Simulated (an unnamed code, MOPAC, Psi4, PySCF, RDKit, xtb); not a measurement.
Complex: H2O (SMILES O) (first 3 atoms) with CH4O (SMILES CO); geometry from B3LYP-D3(BJ)/def2-TZVP, rigid monomers moved along the line of their centres of mass till O1···H9 is 2.20 Å.
(charge 0, multiplicity 1):
```xyz
9

O      0.14488    -0.00836    -0.15267
H     -0.32317    -0.70631    -0.62398
H     -0.14575     0.81884    -0.55223
C      0.64660    -0.26440     3.72641
O     -0.51965    -0.07625     2.94816
H      1.14861    -1.21383     3.50237
H      0.34285    -0.28005     4.77354
H      1.37207     0.54778     3.59346
H     -0.26636    -0.06178     2.01263
```

```csv
level,interaction energy (meV),"minus MP2/CBS(aug-cc-pVDZ, aug-cc-pVTZ) + ΔCCSD(T)/aug-cc-pVDZ",cost
UFF,124.1,318.8,-
GFN-FF,-214.7,-20.0,-
AM1,-126.1,68.7,-
PM3,-67.0,127.7,-
PM6,-128.9,65.9,-
PM7,-186.2,8.6,-
GFN1-xTB,-185.0,9.8,-
GFN2-xTB,-174.1,20.7,-
HF/STO-3G (no counterpoise),-170.7,24.1,-
HF/3-21G (no counterpoise),-395.1,-200.4,-
HF/6-31G* (no counterpoise),-232.5,-37.7,-
HF/aug-cc-pVDZ,-157.2,37.6,-
HF/aug-cc-pVTZ,-155.2,39.6,-
PBE/def2-TZVPPD,-190.5,4.3,×1
PBE-D4/def2-TZVPPD,-209.1,-14.3,×1
BP86/6-31G* (no counterpoise),-265.6,-70.8,-
r2SCAN/def2-TZVPPD,-196.1,-1.3,×1
r2SCAN-D3(BJ)/def2-TZVPPD,-204.1,-9.4,×1
r2SCAN-D4/def2-TZVPPD,-203.5,-8.7,×1
B3LYP/3-21G (no counterpoise),-487.1,-292.3,-
B3LYP/6-31G*,-221.6,-26.8,-
B3LYP/6-31G* (no counterpoise),-282.5,-87.7,-
B3LYP/6-311+G** (no counterpoise),-219.7,-24.9,-
B3LYP/def2-TZVPPD,-173.6,21.2,×1
B3LYP-D3(BJ)/def2-TZVPPD,-201.5,-6.7,×1
B3LYP-D4/def2-TZVPPD,-200.6,-5.8,×1
PBE0/def2-TZVPPD,-188.5,6.3,×1
PBE0-D3(BJ)/def2-TZVPPD,-205.8,-11.1,×1
PBE0-D4/def2-TZVPPD,-205.7,-10.9,×1
M06-2X/6-31G* (no counterpoise),-284.7,-90.0,-
wB97X-V/def2-TZVPPD,-199.0,-4.2,×3
wB97M-V/def2-TZVPPD,-197.5,-2.7,×3
MP2/6-31G* (no counterpoise),-287.7,-92.9,-
MP2/aug-cc-pVTZ,-190.7,4.0,×1
"MP2/CBS(aug-cc-pVDZ, aug-cc-pVTZ)",-194.1,0.7,-
SCS-MP2/aug-cc-pVDZ,-171.7,23.1,-
SCS-MP2/aug-cc-pVTZ,-176.6,18.2,-
CCSD/aug-cc-pVDZ,-179.2,15.5,-
"MP2/CBS(aug-cc-pVDZ, aug-cc-pVTZ) + ΔCCSD(T)/aug-cc-pVDZ",-194.8,0.0,×7
SAPT0/jun-cc-pV(D+d)Z,-206.3,-11.6,-
```

 The comparison column counts from a level with limits of its own.

The rows run from -487.1 (B3LYP/3-21G (no counterpoise)) to 124.1 meV (UFF). The dispersion term adds -18.7 in PBE-D4, -8.0 in r2SCAN-D3(BJ), -7.4 in r2SCAN-D4. The 6 functionals in def2-TZVPPD without D3 or D4 span 25.4, from wB97X-V to B3LYP.

Monomers are frozen at their geometry in the pair; levels with a basis set take the counterpoise correction. Rows marked so take none. RDKit's UFF carries no charges.

Cores are frozen in the correlated methods. CBS: X⁻³ extrapolation of the correlation energy, Hartree–Fock from the larger set. Rows in 3-21G, 6-311+G**, 6-31G*, STO-3G carry no dispersion term and start afresh at each structure (6-31G* with six Cartesian d functions). MP2/6-31G* freezes PySCF's default core. The state reached by AM1, PM3, PM6, PM7 isn't checked; PM7 holds dispersion and hydrogen-bond terms.

Programs: the unnamed code with Gaussian orbitals; MOPAC for AM1, PM3, PM6, PM7 (differences of heats of formation); Psi4 for SAPT; PySCF for 3-21G rows, 6-311+G** rows, 6-31G* rows, STO-3G rows, the dispersion terms; RDKit for the force fields; xtb for the GFN methods. Values without a source in brackets are computed.

Costs are rough ratios of core time to PBE/def2-TZVPPD (about 9 s over the structures, on one shared machine); a dash marks a level with no comparable run of its own.
